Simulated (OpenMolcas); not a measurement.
# BF (SMILES [B]F): a chain of runs, part 2 of 2

OpenMolcas 26.06. Earlier steps stand in the parts before.

### Step 5. A structure relaxation at CASSCF(10,8)/ANO-S-VTZP (RICD fitting) (run 10)

Input file step10.inp:

```
&GATEWAY
  Coord
  2
  angstrom
  B        0.000000       0.000000       0.000000
  F        0.000000       0.000000       1.244390
  Basis
  ANO-S-VTZP
  Group
  NoSym
  RICD
>>> COPY $CurrDir/step2.RasOrb $Project.RasOrb
>>> EXPORT MOLCAS_MAXITER=40
>>> Do While

&SEWARD

&RASSCF
  FileOrb
  $Project.RasOrb
  Spin
  1
  Nactel
  10 0 0
  Inactive
  2
  Ras2
  8
  OrbListing
  Nothing
  OrbAppear
  Compact

&SLAPAF
>>> EndDo
```

Started as:

```console
$ export MOLCAS_MEM=1860
$ pymolcas step10.inp > step10.log
```

Log:

```text
--- Start Module: gateway ---

                                              &GATEWAY

                       available to each process: 1.9 GB of memory, 1 thread

++    Symmetry information:
      ---------------------

                    Character Table for C1

                             E
                    a        1  x, y, xy, Rz, z, xz, Ry, yz, Rx, I
--

++    Basis set information:
      ----------------------

      Basis set label: B.ANO-S...4S3P2D.

      Electronic valence basis set:
      ------------------
      Associated Effective Charge   5.000000 au
      Associated Actual Charge      5.000000 au
      Nuclear Model: Point charge

      Shell  nPrim  nBasis  Cartesian Spherical Contaminant
         s      10       4        X
         p       6       3        X
         d       3       2                 X

      Basis set label: F.ANO-S...4S3P2D.

      Electronic valence basis set:
      ------------------
      Associated Effective Charge   9.000000 au
      Associated Actual Charge      9.000000 au
      Nuclear Model: Point charge

      Shell  nPrim  nBasis  Cartesian Spherical Contaminant
         s      10       4        X
         p       6       3        X
         d       3       2                 X
--

++    Molecular structure info:
      -------------------------

                    ************************************************
                    **** Cartesian Coordinates / bohr, angstrom ****
                    ************************************************

     Center  Label                x              y              z                     x              y              z
        1      B1               0.000000       0.000000       0.000000              0.000000       0.000000       0.000000
        2      F2               0.000000       0.000000       2.351556              0.000000       0.000000       1.244390
--

            Nuclear Potential Energy             19.13626313 au

--- Stop Module: gateway /rc=_RC_ALL_IS_WELL_ ---

>>> COPY step2.RasOrb step10.RasOrb

>>> EXPORT MOLCAS_MAXITER = 40

--- Start Module: seward ---

                                              &SEWARD

                       available to each process: 1.9 GB of memory, 1 thread

               SEWARD will generate:
                  Multipole Moment integrals up to order  2
                  Kinetic Energy integrals
                  Nuclear Attraction integrals (point charge)
                  One-Electron Hamiltonian integrals
                  Velocity integrals
                  Orbital angular momentum around (  0.0000   0.0000   1.4888 )
                  Velocity quadrupole around (  0.0000   0.0000   1.4888 )
                  RI decomposed two-electron repulsion integrals stored Cholesky style
                   - acCD auxiliary basis
                   - CD Threshold:   1.00E-04

                   Integrals are discarded if absolute value <: 1.00E-14
                   Integral cutoff threshold is set to       <: 1.00E-16

            Nuclear Potential Energy             19.13626313 au

      Basis set specifications :
      Symmetry species         a
      Basis functions           46

--- Stop Module: seward /rc=_RC_ALL_IS_WELL_ ---

--- Start Module: rasscf ---

                                              &RASSCF

                       available to each process: 1.9 GB of memory, 1 thread

      Header of the ONEINT file:
      --------------------------

      OrdInt status: non-squared

      Cartesian coordinates in angstrom:
      -----------------------------------------------------
      No.  Label        X            Y            Z
      -----------------------------------------------------
       1   B1         0.00000000   0.00000000   0.00000000
       2   F2         0.00000000   0.00000000   1.24439000
      -----------------------------------------------------
      Nuclear repulsion energy =   19.13626313

++    Wave function specifications:
      -----------------------------

      Number of closed shell electrons           4
      Number of electrons in active shells      10
      Max number of holes in RAS1 space          0
      Max nr of electrons in RAS3 space          0
      Number of inactive orbitals                2
      Number of active orbitals                  8
      Number of secondary orbitals              36
      Spin quantum number                      0.0
      State symmetry                             1
--

++    Orbital specifications:
      -----------------------

      Symmetry species                           1
                                                 a
      Frozen orbitals                            0
      Inactive orbitals                          2
      Active orbitals                            8
      RAS1 orbitals                              0
      RAS2 orbitals                              8
      RAS3 orbitals                              0
      Secondary orbitals                        36
      Deleted orbitals                           0
      Number of basis functions                 46
--

++    CI expansion specifications:
      ----------------------------

      Number of CSFs                          1176
      Number of spin combinations             1596
      Number of determinants                  3136
      Number of root(s) required                 1
      Root chosen for geometry opt.              1
      CI root used                               1

      highest root included in the CI            1
      max. size of the explicit Hamiltonian    200
--

++    Optimization specifications:
      ----------------------------

[... 20 lines left out ...]
                                         RASSCF iterations: Energy and convergence statistics
[... 9 lines left out ...]
      Convergence after 13 iterations
[... 7 lines left out ...]
      Note: transformation to natural orbitals
[... 2 lines left out ...]
      printout of CI-coefficients larger than  0.05 for root  1
      energy=    -124.248963
      conf/sym  11111111     Coeff  Weight
[... 6 lines left out ...]
      Natural orbitals and occupation numbers for root  1
[... 3 lines left out ...]
      *                                                    Final results                                                     *
[... 2 lines left out ...]
++    Final optimization conditions:
[... 3 lines left out ...]
      RASSCF energy for state  1                   -124.24896270
[... 9 lines left out ...]
      Final state energy(ies):
[... 2 lines left out ...]
::    RASSCF root number  1 Total energy:   -124.24896270
      Von Neumann Entropy (Root   1) =  0.23232
[... 28 lines left out ...]
      Dipole Moment (debye):
[... 50 lines left out ...]
      Natural orbitals for root   1 are written to the RASORB.1 file
      Spin density orbitals for root   1 are written to the SPDORB.1 file
[... 63 lines left out ...]
 Convergence test a la Schlegel.
 Convergence criterion on gradient/para.<=: 3.0E-04
 Convergence criterion on step/parameter<=: 3.0E-04
 Convergence criterion on energy change <=: 0.0E+00
[... 17 lines left out ...]
  force constant weighted redundant internal coordinates.
[... 16 lines left out ...]
Iter      Energy       Change     Norm      Max    Element    Max     Element     Final Energy Update Update   Index
[... 4 lines left out ...]
       +  Value      Threshold Converged? +  Value      Threshold Converged? +
[... 6 lines left out ...]
 Convergence not reached yet!
[... 63 lines left out ...]
Iter      Energy       Change     Norm      Max    Element    Max     Element     Final Energy Update Update   Index
[... 5 lines left out ...]
       +  Value      Threshold Converged? +  Value      Threshold Converged? +
[... 6 lines left out ...]
 Convergence not reached yet!
[... 47 lines left out ...]
Iter      Energy       Change     Norm      Max    Element    Max     Element     Final Energy Update Update   Index
[... 6 lines left out ...]
       +  Value      Threshold Converged? +  Value      Threshold Converged? +
[... 6 lines left out ...]
 Geometry is converged in   3 iterations to a Minimum Structure
[... 7 lines left out ...]
  Geometrical information of the final structure
[... 2 lines left out ...]
  NOTE: on convergence the final predicted structure will be printed here.
[... 3 lines left out ...]
 * Nuclear coordinates of the final structure / bohr     *
[... 6 lines left out ...]
 * Nuclear coordinates of the final structure / angstrom *
[... 64 lines left out ...]
      Nuclear repulsion energy =   18.61799315
[... 41 lines left out ...]
      highest root included in the CI            1
      max. size of the explicit Hamiltonian    200
--

++    Optimization specifications:
      ----------------------------

      RASSCF algorithm: LK RI/DF
      Maximum number of macro iterations       200
      Maximum number of SX iterations          100
      Threshold for RASSCF energy            1.000E-08
      Threshold for max MO rotation          1.000E-01
      Threshold for max BLB element          1.000E-04
      Level shift parameter                  5.000E-01
      Make Quasi-Newton update
--
      Starting CI array(s) will be read from file

      File JOBOLD not found -- use JOBIPH.
      The MO-coefficients are taken from the file:
      JOBIPH
      Title:(No title given)

      Total molecular charge    0.00

      ************************************************************************************************************************
      *                                            Wave function control section                                             *
      ************************************************************************************************************************

                                         RASSCF iterations: Energy and convergence statistics
                                         ----------------------------------------------------

          iter iter root      energy       change     param      element    value   shift minimum  type update hh:mm:ss
 reading initial CI vectors from JOBIPH
 Nr of preliminary CI iterations:   1
        1   1    6    1  -124.25017408    0.00E+00   6.27E-06    4  40 1 -3.48E-05   0.00   0.00    SX    NO    0:00:00
        2   1    5    1  -124.25017408   -7.53E-10   7.84E-06    4  40 1 -4.30E-06   0.00   0.00    SX    NO    0:00:00
        3   1    4    1  -124.25017408   -5.71E-11  -2.54E-06    6  21 1 -1.34E-06   0.00   0.00    SX    NO    0:00:00
        4   1    3    1  -124.25017408   -9.00E-12  -1.38E-06    6  21 1 -4.53E-07   0.00   0.00    SX    NO    0:00:00
      Convergence after  4 iterations
        5   1    3    1  -124.25017408   -1.86E-12  -1.38E-06    1  25 1 -3.25E-07   0.00   0.00    SX    NO    0:00:00

      ************************************************************************************************************************
                                                      Wave function printout:
                       occupation of active orbitals, and spin coupling of open shells (u,d: Spin up or down)
      ************************************************************************************************************************

      Note: transformation to natural orbitals
      has been made, which may change the order of the CSFs.

      printout of CI-coefficients larger than  0.05 for root  1
      energy=    -124.250174
      conf/sym  11111111     Coeff  Weight
             1  22222000  -0.98550 0.97122
            91  22202200   0.05993 0.00359
           112  22ud2ud0  -0.05334 0.00285
[... 6 lines of this table left out ...]
           342  2uu220dd  -0.05211 0.00272

      Natural orbitals and occupation numbers for root  1
      sym 1:   1.999422   1.982364   1.980071   1.980071   1.999383   0.020257   0.020257   0.018175

      ************************************************************************************************************************
      *                                                    Final results                                                     *
      ************************************************************************************************************************

++    Final optimization conditions:
      ------------------------------

      Average CI energy                            -124.25017408
      RASSCF energy for state  1                   -124.25017408
      Super-CI energy                                -0.00000000
      RASSCF energy change                            0.00000000
      Max change in MO coefficients               1.411E-06
      Max non-diagonal density matrix element    -1.379E-06
      Maximum BLB matrix element                 -3.246E-07
      (orbital pair   1,  25 in symmetry   1)
      Norm of electronic gradient            7.225E-07
--

      Final state energy(ies):
      ------------------------

::    RASSCF root number  1 Total energy:   -124.25017408
      Von Neumann Entropy (Root   1) =  0.23798

      Mulliken population analysis for root number:  1
      -----------------------------------------------

++    Molecular charges:
      ------------------

      Mulliken charges per centre
      ---------------------------

                B1      F2
      Total    4.8659  9.1341

      N-E      0.1341 -0.1341

      Total electronic charge=   14.000000

      Total            charge=   -0.000000
--

      Expectation values of various properties for root number:  1
      -----------------------------------------------------------

++    Molecular properties:
      ---------------------

      Charge (e):
                      =   -0.0000
      Dipole Moment (debye):
      Origin of the operator (angstrom)=    0.0000    0.0000    0.7925
                   X= -5.3151E-14               Y= -1.5810E-13               Z=  1.1514E+00           Total=  1.1514E+00
      Quadrupole Moment (debye*angstrom):
      Origin of the operator (angstrom)=    0.0000    0.0000    0.7925
                  XX= -1.0675E+01              XY=  6.5861E-14              XZ=  5.7451E-14              YY= -1.0675E+01
                  YZ=  1.7290E-13              ZZ= -1.4642E+01
      In traceless form (debye*angstrom)
                  XX=  1.9834E+00              XY=  9.8792E-14              XZ=  8.6177E-14              YY=  1.9834E+00
                  YZ=  2.5935E-13              ZZ= -3.9667E+00
--

      LoProp population analysis for root number:  1
      -----------------------------------------------

++    LoProp analysis:
      ----------------

++    Static properties:
      ------------------

      LoProp Charges per center

                   B1       F2
      Nuclear      5.0000   9.0000
      Electronic  -4.7575  -9.2425

      Total        0.2425  -0.2425
--

      Natural Bond Order analysis for root number:  1

++    Natural Bond Order analysis
      ---------------------------
      Based on LoProp computed density
      -------------------------------------------------------------------------------------
      Atom A       Atom B       Bond Order
        B1           F2             0.762
      -------------------------------------------------------------------------------------
      NBO located      1.523 electrons involved in    1 bonds.
      NBO located      1.000 non-bonded electrons on atom B1
      NBO located      0.993 non-bonded electrons on atom F2
      NBO located      0.972 non-bonded electrons on atom F2
      NBO located      0.972 non-bonded electrons on atom F2
      The remaining    1.921 electrons are to be considered as diffuse
--

--

      Average orbitals are written to the RASORB file
      Natural orbitals for root   1 are written to the RASORB.1 file
      Spin density orbitals for root   1 are written to the SPDORB.1 file

--- Stop Module: last_energy /rc=_RC_ALL_IS_WELL_ ---
--- Module last_energy spent 1 second ---

>>> END DO

.##################.
.# Happy landing! #.
.##################.

    Timing: Wall=7.76 User=6.50 System=0.88
```

Wall time 8.1 s (1 thread of Arm Neoverse V2, shared host); peak memory 0.084 GiB.

Step by step:

| step | energy from the first frame kept (eV) | largest force (eV/Å) |
| --- | --- | --- |
| 0 | 0.0000 | 1.9813 |
| 1 | -0.0282 | 0.7132 |
| 2 | -0.0330 | 0.0022 |

After the run. Bond lengths: B1–F2 1.279 Å.

### Step 6. All runs side by side

| run | level | start basis | integral approximation | partner | energy (Eh) | dipole moment (D) of the reference | wall time |
| --- | --- | --- | --- | --- | --- | --- | --- |
| 1 | HF/ANO-S-MB | – | none | base | -123.986650 | 0.75 | 1.4 s |
| 2 | CASSCF(10,8)/ANO-S-VTZP (RICD fitting, 4 states averaged) | ANO-S-MB | RICD | base | -124.204816 | 1.56 | 6.6 s |
| 4 | PC-NEVPT2(10,8)/ANO-S-VTZP (RICD fitting, pt2 variant QD-PC-NEVPT2, 4 states averaged) | – | RICD | base | -124.427986 | 1.56 | 7.8 s |
| 5 | CASSCF(10,8)/ANO-S-VTZP (RICD fitting, 4 states averaged) | – | RICD | base | -124.204815 | 1.56 | 3.9 s |
| 6 | CASSCF(10,8)/ANO-S-VTZP (RICD fitting, root 2, 4 states averaged) | – | RICD | base | -123.954746 | – | 18 s |
| 7 | CASPT2[IPEA 0.15](10,8)/ANO-S-VTZP (RICD fitting, ipea shift 0.15 Eh, pt2 variant XDW, real shift 0.3 Eh, 4 states averaged) | – | RICD | base | -124.437208 | 1.56 | 6 s |
| 8 | SC-NEVPT2(9,8)/ANO-S-VTZP (RICD fitting, pt2 variant QD-SC-NEVPT2, 4 states averaged) | – | RICD | cation | -124.019295 | – | 11 s |
| 9 | CASPT2[IPEA 0](10,8)/ANO-S-VTZP (RICD fitting, casscf solver Home, ipea shift 0 Eh, pt2 variant SS, 4 states averaged) | – | RICD | base | -124.439030 | 1.56 | 5.4 s |
| 10 | CASSCF(10,8)/ANO-S-VTZP (RICD fitting) | – | RICD | base | -124.250174 | 1.15 | 8.1 s |

### Step 7. What came out

The summary covers parts 1 to 2.

| quantity | value |
| --- | --- |
| run 10, CASSCF(10,8)/ANO-S-VTZP: total energy at the end | -124.25017 Eh |
| run 10, CASSCF(10,8)/ANO-S-VTZP: dipole moment (CASSCF density) | 1.15 D |
| run 10, CASSCF(10,8)/ANO-S-VTZP: bond length | 1.279 Å |

What this shows: In run 1 the basis is minimal, so the values are rough. All runs together took 68 s, the longest 18 s.
